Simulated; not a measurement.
Consider the substitution at a C–C bond: `CCCC(C)O` + NH₃ → `CC(N)O` + `CCC`.

Program: an electronic-structure code. Geometries: PBE0-D4/def2-TZVP. ΔE: electronic, gas phase. CCSD(T)/CBS is the MP2 limit (def2-TZVPP, def2-QZVPP) plus CCSD(T) − MP2 in def2-TZVPP, frozen cores. This one scheme is used for every species. Each species was taken in one conformer, which may not be the lowest.

```tsv
species	CCSD(T)/CBS(def2) energy (Eh)
`CCCC(C)O`	-272.67108
NH₃	-56.50880
`CC(N)O`	-210.19453
`CCC`	-118.98051
```

Q: Work out ΔE.

A: ΔE = (-210.19453) + (-118.98051) − (-272.67108) − (-56.50880) = 0.00484 Eh = +3.0 kcal/mol.

Largest T1 diagnostic among the species: 0.010.

Leaving LDA and LC-ωPBE aside and taking each functional with its dispersion term where it has one, the values, not all of them listed here, spread over 1.2 kcal/mol, from B2PLYP to B97M-V. LDA lies +1.1 kcal/mol from PBE without D4. At CCSD(T), def2-SVP lies −3.2 kcal/mol from the extrapolated value and def2-TZVPP −0.5 kcal/mol.

Wall-clock times of runs on species here: PBE0-D4/def2-TZVP vibrational analysis (3 runs), 7.5 s to 2.1 min each. They ran on 2 threads of AMD EPYC 7R13 or Arm Neoverse V2 (where recorded). Some shared hosts; development build.
